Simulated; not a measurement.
## Two runs on Nb

The cell is built from the bcc type as a first guess.

First run: DFT, PBE, PAW with the program's default frozen-core files, scalar-relativistic.

```yaml
crystal:
  lattice:
    - [-1.6242937642, 1.6242937642, 1.6242937642]
    - [1.6242937642, -1.6242937642, 1.6242937642]
    - [1.6242937642, 1.6242937642, -1.6242937642]
  atoms:
    - { symbol: Nb, position: [0.0, 0.0, 0.0] }
kpoints:
  mp_grid: { grid: [16, 16, 16] }
scf:
  occupations: { method: fermi_dirac, width: 0.08 }
hamiltonian:
  xc: pbe
  pseudopotentials: { kind: paw }
output:
  forces: true
  stress: true
relax:
  f_tol: 0.005
  max_steps: 80
  cell: {}
```

Result: converged; relaxed volume 18.129 Å³/atom; 25 SCF iterations in all.

Spin polarisation is left out, and whether a magnetic state lies lower isn't shown here.

The input is then changed:

```diff
@@ -7,5 +7,5 @@
     - { symbol: Nb, position: [0.0, 0.0, 0.0] }
 kpoints:
-  mp_grid: { grid: [16, 16, 16] }
+  mp_grid: { grid: [13, 13, 13] }
 scf:
   occupations: { method: fermi_dirac, width: 0.08 }
@@ -20,3 +20,5 @@
   max_steps: 80
   cell: {}
+basis:
+  ecutwfc: "600 eV"
```

**Question.** Predict the outcome of the changed run.

**Answer.** It converged; energy at zero smearing -4.6 meV/atom from the first run; relaxed volume 18.104 Å³/atom; 25 SCF iterations in all.

Timing: of two timed runs behind this, the shorter took 4.2 s of wall time and the longer 5.1 s, on one thread (processor not recorded). The program was a development build.
